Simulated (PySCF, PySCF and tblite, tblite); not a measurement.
# C3H6O: conformers and averaged spectra, part 3 of 4

PySCF and tblite. Atoms count from 0. Earlier steps stand in the parts before.

## 16. Single-point energy, conformer 1: PBE0/def2-TZVP in chloroform

The job: settings as JSON, then the geometry in Å.

```
{"job": {"xc": "PBE0", "basis": "def2-TZVP", "solvent": "chloroform", "kind": "sp"}, "charge": 0, "multiplicity": 1}
C     -1.140784    -0.122603     0.201614
C      0.157545     0.521336    -0.267794
C      1.353549    -0.361225    -0.040630
O      2.182634    -0.631006    -0.866199
H     -1.985617     0.573559     0.100161
H     -1.081883    -0.420854     1.260984
H     -1.375384    -1.022987    -0.386527
H      0.338506     1.449549     0.305770
H      0.130015     0.793042    -1.333765
H      1.430303    -0.774157     1.003859
```

The log of the run:

```text
coarse grid: 8064 points
cycle   1  E = -192.8952570431  dE =  3.547e-01  |g| = 7.407e-01  |ddm| = 2.183e+00
cycle   2  E = -192.6125223030  dE =  2.827e-01  |g| = 1.434e+00  |ddm| = 2.779e+00
cycle   3  E = -192.9989357909  dE = -3.864e-01  |g| = 1.207e-01  |ddm| = 2.227e+00
cycle   4  E = -193.0019876846  dE = -3.052e-03  |g| = 4.917e-02  |ddm| = 1.064e-01
cycle   5  E = -193.0025494118  dE = -5.617e-04  |g| = 6.814e-03  |ddm| = 3.344e-02
cycle   6  E = -193.0025584892  dE = -9.077e-06  |g| = 2.400e-03  |ddm| = 4.978e-03
final grid: 77064 points
cycle   7  E = -192.9954863695  dE = -2.135e-05  |g| = 1.254e-02  |ddm| = 3.902e-02
cycle   8  E = -192.9954155681  dE =  7.080e-05  |g| = 2.328e-02  |ddm| = 2.481e-02
cycle   9  E = -192.9955155896  dE = -1.000e-04  |g| = 1.743e-03  |ddm| = 1.767e-02
cycle  10  E = -192.9955162316  dE = -6.420e-07  |g| = 1.838e-04  |ddm| = 1.131e-03
cycle  11  E = -192.9955162398  dE = -8.278e-09  |g| = 2.887e-05  |ddm| = 1.378e-04
cycle  12  E = -192.9955162400  dE = -1.902e-10  |g| = 7.327e-06  |ddm| = 4.146e-05
converged SCF energy = -192.9955162400
```

Run time: 6.1 s. Hardware: 1 thread of Arm Neoverse N1, shared host; peak memory 0.69 GiB.

This run: HOMO -7.43 eV, LUMO -0.67 eV; dipole 3.48 D.

## 17. Shieldings, conformer 2: PBE0/pcSseg-1 in chloroform

The job: settings as JSON, then the geometry in Å.

```
{"job": {"xc": "PBE0", "basis": "pcSseg-1", "solvent": "chloroform", "kind": "nmr", "pop": false}, "charge": 0, "multiplicity": 1}
C     -1.137754     0.187146     0.256960
C      0.089019    -0.319284    -0.473670
C      1.391694     0.099144     0.147041
O      1.494518     0.767732     1.140372
H     -2.060581    -0.157411    -0.231681
H     -1.152035     1.286346     0.286473
H     -1.146554    -0.163339     1.299372
H      0.113961     0.015568    -1.527687
H      0.108216    -1.423551    -0.538345
H      2.305824    -0.265683    -0.392586
```

The log of the run:

```text
coarse grid: 8064 points
cycle   1  E = -192.7615424175  dE =  3.701e-01  |g| = 7.324e-01  |ddm| = 2.598e+00
cycle   2  E = -192.4918413504  dE =  2.697e-01  |g| = 1.398e+00  |ddm| = 1.730e+00
cycle   3  E = -192.8650769391  dE = -3.732e-01  |g| = 1.088e-01  |ddm| = 1.286e+00
cycle   4  E = -192.8675754401  dE = -2.499e-03  |g| = 4.525e-02  |ddm| = 1.094e-01
cycle   5  E = -192.8680559145  dE = -4.805e-04  |g| = 6.299e-03  |ddm| = 3.571e-02
cycle   6  E = -192.8680638416  dE = -7.927e-06  |g| = 2.108e-03  |ddm| = 4.721e-03
final grid: 77064 points
cycle   7  E = -192.9025012792  dE = -3.279e-06  |g| = 1.202e-02  |ddm| = 1.707e-02
cycle   8  E = -192.9024404309  dE =  6.085e-05  |g| = 2.181e-02  |ddm| = 2.348e-02
cycle   9  E = -192.9025288882  dE = -8.846e-05  |g| = 1.713e-03  |ddm| = 1.539e-02
cycle  10  E = -192.9025295477  dE = -6.595e-07  |g| = 6.815e-05  |ddm| = 1.095e-03
cycle  11  E = -192.9025295488  dE = -1.085e-09  |g| = 2.045e-05  |ddm| = 8.761e-05
cycle  12  E = -192.9025295489  dE = -7.890e-11  |g| = 8.245e-06  |ddm| = 2.182e-05
converged SCF energy = -192.9025295489

GIAO shielding tensors (ppm)
atom      isotropic    diamagn.    paramagn.     s11        s22        s33       span
  0 C      177.903     247.236     -69.333    173.890    177.261    182.559      8.669
  1 C      142.427     252.587    -110.160    110.484    139.992    176.806     66.322
  2 C      -25.912     247.537    -273.449   -124.728    -48.047     95.038    219.766
  3 O     -320.301     401.790    -722.092   -923.057   -423.878    386.031   1309.088
  4 H       30.371      28.982       1.389     25.965     28.233     36.914     10.948
  5 H       30.219      29.867       0.352     26.561     27.704     36.392      9.831
  6 H       30.179      29.889       0.290     26.495     27.732     36.311      9.816
  7 H       28.707      30.261      -1.554     25.243     27.687     33.191      7.948
  8 H       28.723      30.256      -1.533     25.277     27.682     33.210      7.933
  9 H       21.358      27.128      -5.771     19.585     19.619     24.868      5.284
```

It took 6.6 s on 1 thread of Arm Neoverse N1, shared host; peak memory 0.49 GiB.

Key values: HOMO -7.45 eV, LUMO -0.47 eV; dipole 3.29 D.

## 18. Single-point energy, conformer 2: PBE0/def2-TZVP in chloroform

Changed since step 17:

```diff
@@ -1,2 +1,2 @@
-{"job": {"xc": "PBE0", "basis": "pcSseg-1", "solvent": "chloroform", "kind": "nmr", "pop": false}, "charge": 0, "multiplicity": 1}
+{"job": {"xc": "PBE0", "basis": "def2-TZVP", "solvent": "chloroform", "kind": "sp"}, "charge": 0, "multiplicity": 1}
 C     -1.137754     0.187146     0.256960
```

The log of the run:

```text
coarse grid: 8064 points
cycle   1  E = -192.8928531535  dE =  3.658e-01  |g| = 7.494e-01  |ddm| = 2.197e+00
cycle   2  E = -192.5944698645  dE =  2.984e-01  |g| = 1.461e+00  |ddm| = 3.313e+00
cycle   3  E = -193.0003335415  dE = -4.059e-01  |g| = 1.165e-01  |ddm| = 2.735e+00
cycle   4  E = -193.0030596403  dE = -2.726e-03  |g| = 5.121e-02  |ddm| = 1.035e-01
cycle   5  E = -193.0036669560  dE = -6.073e-04  |g| = 6.547e-03  |ddm| = 3.481e-02
cycle   6  E = -193.0036754241  dE = -8.468e-06  |g| = 2.112e-03  |ddm| = 4.725e-03
final grid: 77064 points
cycle   7  E = -192.9971072165  dE = -2.420e-05  |g| = 1.175e-02  |ddm| = 3.752e-02
cycle   8  E = -192.9970490113  dE =  5.821e-05  |g| = 2.137e-02  |ddm| = 2.581e-02
cycle   9  E = -192.9971329844  dE = -8.397e-05  |g| = 1.828e-03  |ddm| = 1.829e-02
cycle  10  E = -192.9971336948  dE = -7.105e-07  |g| = 1.490e-04  |ddm| = 1.274e-03
cycle  11  E = -192.9971337003  dE = -5.490e-09  |g| = 3.067e-05  |ddm| = 1.639e-04
cycle  12  E = -192.9971337005  dE = -1.993e-10  |g| = 9.580e-06  |ddm| = 3.367e-05
converged SCF energy = -192.9971337005
```

Wall time 6.1 s (1 thread of Arm Neoverse N1, shared host); peak memory 0.69 GiB.

In short: HOMO -7.46 eV, LUMO -0.53 eV; dipole 3.33 D.

## 19. The ensemble: properties at PBE0/pcSseg-1 in chloroform

The job: settings as JSON, then the geometry in Å.

```
{"job": {"study": "conf", "smiles": "CCC=O", "search": {"seed": 4725, "n_embed": 90, "ff_keep": 14, "window": 4.0, "nmax": 5, "temps": [250, 273.15, 298.15, 323.15, 373.15], "t_ref": 298.15, "order": 0.001, "geom": true}, "level": {"nmr": {"xc": "PBE0", "basis": "pcSseg-1", "solvent": "chloroform"}, "sp": {"xc": "PBE0", "basis": "def2-TZVP", "solvent": "chloroform"}}, "kind": "conf"}, "charge": 0, "multiplicity": 1}
C     -1.137754     0.187146     0.256960
C      0.089019    -0.319284    -0.473670
C      1.391694     0.099144     0.147041
O      1.494518     0.767732     1.140372
H     -2.060581    -0.157411    -0.231681
H     -1.152035     1.286346     0.286473
H     -1.146554    -0.163339     1.299372
H      0.113961     0.015568    -1.527687
H      0.108216    -1.423551    -0.538345
H      2.305824    -0.265683    -0.392586
```

The log of the run:

```text
conformer  sym    E(xTB)   E(DFT)   G(298.15 K)  weight  dipole/D
    1     C1      0.000    1.050    0.747   0.2207    3.481
    2     Cs      0.017    0.000    0.000   0.7793    3.332

mean shielding (ppm) by class
class atoms           250 K   273.15 K   298.15 K   323.15 K   373.15 K
  0 C  0             177.64    177.599    177.557     177.52    177.455
  1 C  1            142.492    142.502    142.512    142.522    142.537
  2 C  2            -26.171    -26.212    -26.253     -26.29    -26.354
  3 O  3           -322.589    -322.95   -323.309   -323.636   -324.199
  4 H  4,5,6         30.213     30.206     30.199     30.193     30.182
  5 H  7,8            28.78      28.79     28.801      28.81     28.826
  6 H  9             21.395     21.401     21.407     21.412     21.421
```

Against the first level, at 298 K (shifts, ppm; largest changes first):

| atoms | PBE0/pcSseg-1 | PBE0/pcSseg-1 in chloroform | change |
| --- | --- | --- | --- |
| O3 | 697.8 | 664.3 | -33.5 |
| C2 | 204.4 | 211.4 | +7.1 |
| C1 | 41.7 | 42.7 | +0.9 |
| C0 | 7.3 | 7.6 | +0.3 |
| H7, H8 | 2.24 | 2.45 | +0.21 |
| H9 | 9.82 | 9.84 | +0.02 |
| H4, H5, H6 | 1.06 | 1.05 | -0.01 |

Weights: from PBE0/def2-TZVP energies 1: 20 %, 2: 80 %; from PBE0/def2-TZVP in chloroform energies 1: 22 %, 2: 78 % (with a dispersion term where the level has one and the same thermal terms, so they don't follow from the SCF energies alone).

## 20. Shieldings, conformer 1: PBE0/pcSseg-1 in acetone

The job: settings as JSON, then the geometry in Å.

```
{"job": {"xc": "PBE0", "basis": "pcSseg-1", "solvent": "acetone", "kind": "nmr", "pop": false}, "charge": 0, "multiplicity": 1}
C     -1.140784    -0.122603     0.201614
C      0.157545     0.521336    -0.267794
C      1.353549    -0.361225    -0.040630
O      2.182634    -0.631006    -0.866199
H     -1.985617     0.573559     0.100161
H     -1.081883    -0.420854     1.260984
H     -1.375384    -1.022987    -0.386527
H      0.338506     1.449549     0.305770
H      0.130015     0.793042    -1.333765
H      1.430303    -0.774157     1.003859
```

The log of the run:

```text
coarse grid: 8064 points
cycle   1  E = -192.7662758419  dE =  3.559e-01  |g| = 7.195e-01  |ddm| = 2.583e+00
cycle   2  E = -192.5310488983  dE =  2.352e-01  |g| = 1.333e+00  |ddm| = 1.421e+00
cycle   3  E = -192.8642124240  dE = -3.332e-01  |g| = 1.089e-01  |ddm| = 1.025e+00
cycle   4  E = -192.8668110406  dE = -2.599e-03  |g| = 4.098e-02  |ddm| = 1.048e-01
cycle   5  E = -192.8672051008  dE = -3.941e-04  |g| = 6.417e-03  |ddm| = 3.187e-02
cycle   6  E = -192.8672136342  dE = -8.533e-06  |g| = 2.122e-03  |ddm| = 4.972e-03
final grid: 77064 points
cycle   7  E = -192.9017484744  dE =  1.651e-06  |g| = 1.292e-02  |ddm| = 1.739e-02
cycle   8  E = -192.9016773557  dE =  7.112e-05  |g| = 2.353e-02  |ddm| = 2.232e-02
cycle   9  E = -192.9017803091  dE = -1.030e-04  |g| = 1.575e-03  |ddm| = 1.464e-02
cycle  10  E = -192.9017808691  dE = -5.600e-07  |g| = 7.419e-05  |ddm| = 1.001e-03
cycle  11  E = -192.9017808704  dE = -1.339e-09  |g| = 1.841e-05  |ddm| = 7.617e-05
cycle  12  E = -192.9017808705  dE = -6.867e-11  |g| = 6.116e-06  |ddm| = 2.225e-05
converged SCF energy = -192.9017808705

GIAO shielding tensors (ppm)
atom      isotropic    diamagn.    paramagn.     s11        s22        s33       span
  0 C      176.468     247.804     -71.336    171.663    173.333    184.408     12.745
  1 C      142.566     250.247    -107.682    118.992    134.171    174.535     55.543
  2 C      -29.604     249.234    -278.837   -122.262    -53.181     86.632    208.894
  3 O     -320.691     399.019    -719.710   -894.674   -407.744    340.346   1235.020
  4 H       29.910      28.788       1.121     26.058     27.404     36.266     10.209
  5 H       29.709      29.573       0.136     25.929     27.476     35.723      9.795
  6 H       30.304      29.567       0.738     25.999     28.219     36.695     10.696
  7 H       28.883      29.522      -0.639     25.482     27.573     33.593      8.111
  8 H       29.248      30.578      -1.331     26.035     28.535     33.172      7.137
  9 H       21.560      28.181      -6.621     19.426     20.280     24.973      5.547
```

Wall time 6.5 s (1 thread of Arm Neoverse N1, shared host); peak memory 0.48 GiB.

Key values: HOMO -7.42 eV, LUMO -0.60 eV; dipole 3.59 D.

## 21. Single-point energy, conformer 1: PBE0/def2-TZVP in acetone

Changed since step 20:

```diff
@@ -1,2 +1,2 @@
-{"job": {"xc": "PBE0", "basis": "pcSseg-1", "solvent": "acetone", "kind": "nmr", "pop": false}, "charge": 0, "multiplicity": 1}
+{"job": {"xc": "PBE0", "basis": "def2-TZVP", "solvent": "acetone", "kind": "sp"}, "charge": 0, "multiplicity": 1}
 C     -1.140784    -0.122603     0.201614
```

The log of the run:

```text
coarse grid: 8064 points
cycle   1  E = -192.8995327115  dE =  3.505e-01  |g| = 7.355e-01  |ddm| = 2.183e+00
cycle   2  E = -192.6384917636  dE =  2.610e-01  |g| = 1.394e+00  |ddm| = 2.560e+00
cycle   3  E = -193.0009635551  dE = -3.625e-01  |g| = 1.168e-01  |ddm| = 2.034e+00
cycle   4  E = -193.0038336512  dE = -2.870e-03  |g| = 4.633e-02  |ddm| = 1.011e-01
cycle   5  E = -193.0043327389  dE = -4.991e-04  |g| = 6.446e-03  |ddm| = 3.153e-02
cycle   6  E = -193.0043409415  dE = -8.203e-06  |g| = 2.251e-03  |ddm| = 4.904e-03
final grid: 77064 points
cycle   7  E = -192.9972662566  dE = -2.262e-05  |g| = 1.221e-02  |ddm| = 3.861e-02
cycle   8  E = -192.9972027280  dE =  6.353e-05  |g| = 2.226e-02  |ddm| = 2.343e-02
cycle   9  E = -192.9972940168  dE = -9.129e-05  |g| = 1.681e-03  |ddm| = 1.655e-02
cycle  10  E = -192.9972946120  dE = -5.952e-07  |g| = 1.769e-04  |ddm| = 1.097e-03
cycle  11  E = -192.9972946197  dE = -7.660e-09  |g| = 2.870e-05  |ddm| = 1.347e-04
cycle  12  E = -192.9972946198  dE = -1.821e-10  |g| = 8.249e-06  |ddm| = 4.249e-05
converged SCF energy = -192.9972946198
```

It took 6.1 s on 1 thread of Arm Neoverse N1, shared host; peak memory 0.69 GiB.

In short: HOMO -7.45 eV, LUMO -0.66 eV; dipole 3.67 D.

## 22. Shieldings, conformer 2: PBE0/pcSseg-1 in acetone

The job: settings as JSON, then the geometry in Å.

```
{"job": {"xc": "PBE0", "basis": "pcSseg-1", "solvent": "acetone", "kind": "nmr", "pop": false}, "charge": 0, "multiplicity": 1}
C     -1.137754     0.187146     0.256960
C      0.089019    -0.319284    -0.473670
C      1.391694     0.099144     0.147041
O      1.494518     0.767732     1.140372
H     -2.060581    -0.157411    -0.231681
H     -1.152035     1.286346     0.286473
H     -1.146554    -0.163339     1.299372
H      0.113961     0.015568    -1.527687
H      0.108216    -1.423551    -0.538345
H      2.305824    -0.265683    -0.392586
```

The log of the run:

```text
coarse grid: 8064 points
cycle   1  E = -192.7663535323  dE =  3.653e-01  |g| = 7.260e-01  |ddm| = 2.598e+00
cycle   2  E = -192.5212228596  dE =  2.451e-01  |g| = 1.352e+00  |ddm| = 1.610e+00
cycle   3  E = -192.8670594613  dE = -3.458e-01  |g| = 1.057e-01  |ddm| = 1.185e+00
cycle   4  E = -192.8694451567  dE = -2.386e-03  |g| = 4.195e-02  |ddm| = 1.040e-01
cycle   5  E = -192.8698587414  dE = -4.136e-04  |g| = 5.950e-03  |ddm| = 3.305e-02
cycle   6  E = -192.8698659017  dE = -7.160e-06  |g| = 1.993e-03  |ddm| = 4.544e-03
final grid: 77064 points
cycle   7  E = -192.9043001385  dE = -4.412e-06  |g| = 1.172e-02  |ddm| = 1.686e-02
cycle   8  E = -192.9042456114  dE =  5.453e-05  |g| = 2.088e-02  |ddm| = 2.236e-02
cycle   9  E = -192.9043265114  dE = -8.090e-05  |g| = 1.646e-03  |ddm| = 1.446e-02
cycle  10  E = -192.9043271191  dE = -6.077e-07  |g| = 6.304e-05  |ddm| = 1.044e-03
cycle  11  E = -192.9043271201  dE = -9.417e-10  |g| = 2.070e-05  |ddm| = 8.500e-05
converged SCF energy = -192.9043271201

GIAO shielding tensors (ppm)
atom      isotropic    diamagn.    paramagn.     s11        s22        s33       span
  0 C      178.073     247.444     -69.371    173.836    177.585    182.796      8.960
  1 C      142.435     252.474    -110.039    109.993    140.381    176.930     66.938
  2 C      -28.041     247.565    -275.607   -126.399    -53.293     95.567    221.966
  3 O     -306.587     402.239    -708.826   -896.762   -410.601    387.602   1284.364
  4 H       30.318      28.964       1.354     25.898     28.162     36.894     10.995
  5 H       30.266      29.952       0.314     26.612     27.761     36.425      9.813
  6 H       30.230      29.979       0.251     26.550     27.796     36.345      9.795
  7 H       28.611      30.130      -1.519     25.112     27.578     33.143      8.031
  8 H       28.627      30.126      -1.498     25.146     27.574     33.162      8.016
  9 H       21.339      27.059      -5.720     19.562     19.575     24.881      5.320
```

Run time: 6.3 s. Hardware: 1 thread of Arm Neoverse N1, shared host; peak memory 0.49 GiB.

This run: HOMO -7.46 eV, LUMO -0.46 eV; dipole 3.50 D.

## 23. Single-point energy, conformer 2: PBE0/def2-TZVP in acetone

Changed since step 22:

```diff
@@ -1,2 +1,2 @@
-{"job": {"xc": "PBE0", "basis": "pcSseg-1", "solvent": "acetone", "kind": "nmr", "pop": false}, "charge": 0, "multiplicity": 1}
+{"job": {"xc": "PBE0", "basis": "def2-TZVP", "solvent": "acetone", "kind": "sp"}, "charge": 0, "multiplicity": 1}
 C     -1.137754     0.187146     0.256960
```

The log of the run:

```text
coarse grid: 8064 points
cycle   1  E = -192.8976319139  dE =  3.611e-01  |g| = 7.432e-01  |ddm| = 2.196e+00
cycle   2  E = -192.6248711899  dE =  2.728e-01  |g| = 1.415e+00  |ddm| = 2.975e+00
cycle   3  E = -193.0023728444  dE = -3.775e-01  |g| = 1.132e-01  |ddm| = 2.430e+00
cycle   4  E = -193.0049802248  dE = -2.607e-03  |g| = 4.781e-02  |ddm| = 9.828e-02
cycle   5  E = -193.0055101431  dE = -5.299e-04  |g| = 6.115e-03  |ddm| = 3.252e-02
cycle   6  E = -193.0055175215  dE = -7.378e-06  |g| = 2.020e-03  |ddm| = 4.348e-03
final grid: 77064 points
cycle   7  E = -192.9989483510  dE = -2.528e-05  |g| = 1.147e-02  |ddm| = 3.725e-02
cycle   8  E = -192.9988960307  dE =  5.232e-05  |g| = 2.048e-02  |ddm| = 2.432e-02
cycle   9  E = -192.9989730083  dE = -7.698e-05  |g| = 1.768e-03  |ddm| = 1.701e-02
cycle  10  E = -192.9989736689  dE = -6.606e-07  |g| = 1.453e-04  |ddm| = 1.217e-03
cycle  11  E = -192.9989736741  dE = -5.243e-09  |g| = 3.057e-05  |ddm| = 1.637e-04
cycle  12  E = -192.9989736743  dE = -2.012e-10  |g| = 9.222e-06  |ddm| = 3.476e-05
converged SCF energy = -192.9989736743
```

Wall time 6.1 s (1 thread of Arm Neoverse N1, shared host); peak memory 0.69 GiB.

This run: HOMO -7.48 eV, LUMO -0.52 eV; dipole 3.57 D.

(Continued in part 4 of 4.)
